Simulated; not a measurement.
Pulling on the Cl1–Cl2 bond in Cl2 (multiplicity 1 held). Energies count from the point at 2.013 Å.


Restricted levels (R-, RO-) in cc, def2 and unpolarised 6-31G sets keep to the state of the molecule at rest. U- levels take the lowest unrestricted solution at each point, which mixes spins at long bonds. Left out are points that failed, MP2 points that dive below the minimum, coupled-cluster points behind a jump of the amplitudes or a sharp parting from full CI or MRCI, small-basis points behind a change of solution, and semi-empirical points at long bonds. Curves can end on different states.

Cores are frozen in the correlated methods.

The values were computed with an electronic-structure code (Gaussian orbitals).

Energies in kJ/mol.

| R (Å) | R-HF/cc-pV(T+d)Z | R-B3LYP/cc-pV(T+d)Z | U-B3LYP/cc-pV(T+d)Z | R-MP2/cc-pV(T+d)Z | U-SCS-MP2/cc-pV(T+d)Z |
|---|---|---|---|---|---|
| 1.611 | 285 | 292 | 292 | 283 | 294 |
| 1.812 | 39 | 50 | 50 | 42 | 47 |
| 2.013 | 0 | 0 | 0 | 0 | 0 |
| 2.215 | 46 | 28 | 28 | 38 | 60 |
| 2.416 | 123 | 84 | 84 | 102 | 160 |
| 2.718 | 246 | 174 | 167 | 197 | 208 |
| 3.020 | 353 | 249 | 207 | 267 | 222 |
| 3.524 | 482 | 333 | 226 | 318 | 226 |
| 4.027 | 562 | 378 | 230 | 304 | 227 |
| 4.631 | 620 | 405 | 231 | 239 | 227 |
| 5.436 | 661 | 419 | 231 | 123 | 228 |
| 6.443 | 688 | 426 | 231 | left out | 228 |
| 8.054 | 711 | 431 | 231 | left out | 228 |

Doubts at one or more of the structures used: a restricted determinant that unrestricted orbitals would lower (R-HF/cc-pV(T+d)Z, R-B3LYP/cc-pV(T+d)Z, R-MP2/cc-pV(T+d)Z); a spin-contaminated determinant (U-B3LYP/cc-pV(T+d)Z, U-SCS-MP2/cc-pV(T+d)Z).

The program is a code for electronic structure.
